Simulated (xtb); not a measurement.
C$_{3}$H$_{9}$N, charge +1, doublet, at a GFN2-xTB geometry (a state made from the parent by changing its charge; the spin is typed, not shown lowest). Base run: GFN1-xTB (xtb).

Here is a job for xtb.
```
$ xtb mol.xyz --gfn 1 --chrg 1 --uhf 1 --json

# file mol.xyz
13

C     -0.35994749     1.33972464     0.25749879
N     -0.00000000     0.00000000    -0.00000000
C      1.30503589    -0.44877053     0.29362609
C     -0.94508840    -0.89095411    -0.55112489
H      0.29490710     2.03132563    -0.28835847
H     -0.22048513     1.58398674     1.31862692
H     -1.39421123     1.53282426    -0.02045677
H      1.79431965    -0.84151593    -0.60718414
H      1.27892742    -1.28885482     0.99980125
H      1.91441449     0.35017434     0.71146941
H     -1.31613840    -0.51880136    -1.51493547
H     -0.52020326    -1.88299860    -0.69101265
H     -1.83153063    -0.96614026     0.09204992
```

The base run was repeated with changes; each row names its change, and settings that it needs were set with it.

| change | ΔE vs base (kcal/mol) | SCF cycles |
|---|---|---|
| base | 0.000 | 8 |
| charge = 1; multiplicity = 6 | 483.8 | 12 |
| charge = 0; multiplicity = 1 | -302.1 | 8 |
| charge = 2; multiplicity = 1 | 465.3 | 8 |
| charge = 3; multiplicity = 2 | 1127.1 | 9 |
| charge = 1; multiplicity = 4 | 236.8 | 11 |
| charge = 2; multiplicity = 3 | 521.1 | 10 |

All states are at the same geometry, so the differences are vertical. In GFN-xTB differences between charges lack an empirical shift and aren't ionisation energies, and spin states lack spin polarisation.
